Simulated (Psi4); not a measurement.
**One shape, several levels: C2HCl2F (SMILES FC=C(Cl)Cl)**

We compute a comparison of 3 runs (B2PLYP/6-31G*, revPBE/6-31G*, wB97M-V/6-31G*) of C2HCl2F. 

The results are computed with Psi4 1.11.

## (1) The system as given

C2HCl2F: 6 atoms, total charge 0, spin state singlet. SMILES: `FC=C(Cl)Cl`. The C3–Cl5 distance was set to 3.080 Å, away from the relaxed value. At this shape a bond of the SMILES string is far longer than usual.

Bond lengths: F1–C2 1.325 Å, C2–C3 1.326 Å, C3–Cl4 1.703 Å, C2–H6 1.082 Å. Angles: F1–C2–C3 121.8°, C2–C3–Cl4 122.7°, F1–C2–H6 114.8°, C3–C2–H6 123.4°. A long bond or contact: C3–Cl5 3.080 Å.

## (2) The energy at B2PLYP/6-31G(d) (density fitting for correlation, spherical functions) (run 1)

Input file c2hcl2f.inp:

```
memory 2.2 GB

molecule molecule1 {
  0 1
  F      0.385956    -2.774607     1.374081
  C      0.351266    -1.504777     0.996591
  C     -0.233394    -1.127077    -0.132449
  Cl    -0.986604    -2.228237    -1.191569
  Cl    -0.269610     1.845290    -0.936840
  H      0.832886    -0.815917     1.677731
  symmetry c1
}

set {
  basis                6-31G*
  puream               true
  e_convergence        1e-09
  d_convergence        1e-08
  scf_type             pk
  dft_radial_points    99
  dft_spherical_points 590
  num_frozen_docc      13
}

energy_value, wavefunction = energy('b2plyp', return_wfn=True)
```

Command:

```bash
psi4 -i c2hcl2f.inp -o c2hcl2f.out -n 1
```

c2hcl2f.out:

```text
[...]
  Running in c1 symmetry.
[...]
  Nuclear repulsion =  222.840122813510504
[...]
  Multiplicity = 1
[...]
  Nalpha       = 28
  Nbeta        = 28
[...]
    Number of basis functions: 80
[...]
   @RKS iter   1: -1095.97913511413412   -4.41693e-01   4.92161e-03 ADIIS/DIIS
[...]
   @RKS iter  15: -1096.12525403843506   -1.36424e-11   6.14874e-09 DIIS
[...]
  @RKS Final Energy: -1096.12525403843506
   => Energetics <=
    Nuclear Repulsion Energy =            222.8401228135105043
    One-Electron Energy =               -1955.0834137070910401
    Two-Electron Energy =                 673.3288539113900697
    DFT Exchange-Correlation Energy =     -37.2108170562446858
    Empirical Dispersion Energy =           0.0000000000000000
    VV10 Nonlocal Energy =                  0.0000000000000000
    Total Energy =                      -1096.1252540384350596
[...]
 Multipole Moments:
 ------------------------------------------------------------------------------------
     Multipole            Electronic (a.u.)      Nuclear  (a.u.)        Total (a.u.)
 ------------------------------------------------------------------------------------
 L = 1.  Multiply by 2.5417464519 to convert [e a0] to [Debye]
 Dipole X            :         -0.8422975            1.0131073            0.1708098
 Dipole Y            :         -2.0690762            0.6151612           -1.4539150
 Dipole Z            :         -0.9758959            1.6404553            0.6645594
 Magnitude           :                                                    1.6076952
[...]
```

It took 9.6 s on 1 thread of Intel Xeon Platinum 8488C (Sapphire Rapids), shared host; peak memory 0.86 GiB.

## (3) Energy and gradient at revPBE/6-31G(d) (spherical functions) (run 2)

Input file c2hcl2f.py:

```python
import psi4

psi4.set_memory('2200 MB')
psi4.set_num_threads(1)
psi4.set_output_file('c2hcl2f.out', False)

molecule = psi4.geometry("""
0 1
F      0.72935114    -5.24324733     2.59663676
C      0.66379654    -2.84361641     1.88328405
C     -0.44105074    -2.12986685    -0.25029234
Cl    -1.86441135    -4.21075767    -2.25173907
Cl    -0.50948906     3.48709272    -1.77037102
H      1.57392643    -1.54185967     3.17045210
units au
symmetry c1
no_reorient
no_com
""")

psi4.set_options({
    'basis': '6-31G*',
    'puream': True,
    'e_convergence': 1e-09,
    'd_convergence': 1e-08,
    'scf_type': 'pk',
    'dft_radial_points': 99,
    'dft_spherical_points': 590,
})

E, wfn = psi4.gradient('revpbe', return_wfn=True)
psi4.oeprop(wfn, 'LOWDIN_CHARGES', 'MAYER_INDICES', 'QUADRUPOLE', title='REVPBE')
print('gradient / Eh bohr^-1')
print(E.np.round(6))
print(f'energy = {wfn.energy():.10f} Eh')
```

Command:

```bash
python c2hcl2f.py
```

c2hcl2f.out:

```text
[...]
  Running in c1 symmetry.
[...]
  Nuclear repulsion =  222.840122985682854
[...]
  Multiplicity = 1
[...]
  Nalpha       = 28
  Nbeta        = 28
[...]
    Number of basis functions: 80
[...]
   @RKS iter   1: -1096.38413570994226   -7.38504e-02   7.35546e-03 ADIIS/DIIS
[...]
   @RKS iter  18: -1096.62349213629227   -1.20508e-11   6.53779e-09 DIIS
[...]
  @RKS Final Energy: -1096.62349213629227
   => Energetics <=
    Nuclear Repulsion Energy =            222.8401229856828536
    One-Electron Energy =               -1955.4623255500791856
    Two-Electron Energy =                 713.7869921623010896
    DFT Exchange-Correlation Energy =     -77.7882817341971133
    Empirical Dispersion Energy =           0.0000000000000000
    VV10 Nonlocal Energy =                  0.0000000000000000
    Total Energy =                      -1096.6234921362922705
[...]
  -Total Gradient:
     Atom            X                  Y                   Z
    ------   -----------------  -----------------  -----------------
       1        0.000184864214     0.019955490325    -0.004641607341
       2       -0.010125540574    -0.032319067062    -0.009878768476
       3        0.016846817232     0.008685814485     0.027660576193
       4       -0.002540006372    -0.021359116430     0.000823907692
       5       -0.000859002190     0.030458368560    -0.009107345383
       6       -0.003506879030    -0.005416861874    -0.004857468905
[...]
```

The script printed:

```text
gradient / Eh bohr^-1
[[ 0.000185  0.019955 -0.004642]
 [-0.010126 -0.032319 -0.009879]
 [ 0.016847  0.008686  0.027661]
 [-0.00254  -0.021359  0.000824]
 [-0.000859  0.030458 -0.009107]
 [-0.003507 -0.005417 -0.004857]]
energy = -1096.6234921363 Eh
```

It took 17 s on 1 thread of Intel Xeon Platinum 8488C (Sapphire Rapids), shared host; peak memory 0.86 GiB.

## (4) The energy at wB97M-V/6-31G(d) (spherical functions) (run 3)

Input file input.json:

```json
{
  "schema_name": "qcschema_input",
  "schema_version": 1,
  "molecule": {
    "schema_name": "qcschema_molecule",
    "schema_version": 2,
    "symbols": ["F", "C", "C", "Cl", "Cl", "H"],
    "geometry": [0.72935114, -5.24324733, 2.59663676, 0.66379654, -2.84361641, 1.88328405, -0.44105074, -2.12986685, -0.25029234, -1.86441135, -4.21075767, -2.25173907, -0.50948906, 3.48709272, -1.77037102, 1.57392643, -1.54185967, 3.1704521],
    "molecular_charge": 0,
    "molecular_multiplicity": 1,
    "fix_symmetry": "c1"
  },
  "driver": "energy",
  "model": {
    "method": "wb97m-v",
    "basis": "6-31G*"
  },
  "keywords": {
    "puream": true,
    "e_convergence": 1e-09,
    "d_convergence": 1e-08,
    "scf_type": "pk",
    "dft_radial_points": 99,
    "dft_spherical_points": 590
  }
}
```

Command:

```bash
psi4 --qcschema input.json -n 1 --memory 2200MB
```

stdout:

```text
[...]
  Running in c1 symmetry.
[...]
  Nuclear repulsion =  222.840122985682854
[...]
  Multiplicity = 1
[...]
  Nalpha       = 28
  Nbeta        = 28
[...]
    Number of basis functions: 80
[...]
   @RKS iter   1: -1096.55679992608998   -5.13555e-01   5.14499e-03 DIIS/ADIIS
[...]
   @RKS iter  15: -1096.71239115696062   -6.88942e-11   8.72942e-09 DIIS
[...]
  @RKS Final Energy: -1096.71239115696062
   => Energetics <=
    Nuclear Repulsion Energy =            222.8401229856828536
    One-Electron Energy =               -1955.0102587789745030
    Two-Electron Energy =                 694.4021193173324491
    DFT Exchange-Correlation Energy =     -59.1755335666852957
    Empirical Dispersion Energy =           0.0000000000000000
    VV10 Nonlocal Energy =                  0.2311588856840020
    Total Energy =                      -1096.7123911569603933
[...]
 Multipole Moments:
 ------------------------------------------------------------------------------------
     Multipole            Electronic (a.u.)      Nuclear  (a.u.)        Total (a.u.)
 ------------------------------------------------------------------------------------
 L = 1.  Multiply by 2.5417464519 to convert [e a0] to [Debye]
 Dipole X            :         -0.8534398            1.0131073            0.1596675
 Dipole Y            :         -2.1031159            0.6151612           -1.4879547
 Dipole Z            :         -0.9871539            1.6404553            0.6533014
 Magnitude           :                                                    1.6328826
[...]
```

The result, in JSON:

```text
{
 "driver": "energy",
 "model": {
  "method": "wb97m-v",
  "basis": "6-31G*"
 },
 "success": true,
 "return_result": -1096.7123911569606,
 "properties": {
  "calcinfo_nbasis": 80,
  "calcinfo_nmo": 80,
  "calcinfo_nalpha": 28,
  "calcinfo_nbeta": 28,
  "calcinfo_natom": 6,
  "nuclear_repulsion_energy": 222.84012298568285,
  "return_energy": -1096.7123911569606,
  "scf_one_electron_energy": -1955.0102587789745,
  "scf_two_electron_energy": 694.4021193173324,
  "scf_vv10_energy": 0.23115888568400203,
  "scf_xc_energy": -59.175533566685296,
  "scf_dipole_moment": [0.15966749814707848, -1.487954695471592, 0.653301379183147],
  "scf_total_energy": -1096.7123911569606,
  "scf_iterations": 15
 }
}
```

It took 79 s on 1 thread of Intel Xeon Platinum 8488C (Sapphire Rapids), shared host; peak memory 1 GiB.

## (5) The series

| run | level | task | fitting correlation | energy (Eh) | HOMO energy (eV) | LUMO energy (eV) | HOMO–LUMO gap (eV) | wall time |
| --- | --- | --- | --- | --- | --- | --- | --- | --- |
| 1 | B2PLYP/6-31G* (density fitting for correlation, spherical functions) | energy | density fitting | -1096.369410 | -9.25 | -4.79 | 4.46 | 9.6 s |
| 2 | revPBE/6-31G* (spherical functions) | gradient | – | -1096.623492 | -6.62 | -6.30 | 0.32 | 17 s |
| 3 | wB97M-V/6-31G* (spherical functions) | energy | – | -1096.712391 | -10.35 | -3.96 | 6.39 | 79 s |

## (6) What came out

| quantity | value |
| --- | --- |
| run 3: total energy | -1096.71239 Eh |
| run 3: dipole moment | 4.15 D |
| run 3: HOMO energy | -10.35 eV |
| run 3: LUMO energy | -3.96 eV |
| run 3: HOMO–LUMO gap | 6.39 eV |

In words: The HOMO–LUMO gap runs from 0.32 eV (revPBE/6-31G*) to 6.39 eV (wB97M-V/6-31G*). Totals of different functionals can't be ranked against each other. In runs 1, 2, 3 a closed-shell determinant meets a far-stretched bond, which it describes badly. All runs together took 1.8 min, the longest 79 s.
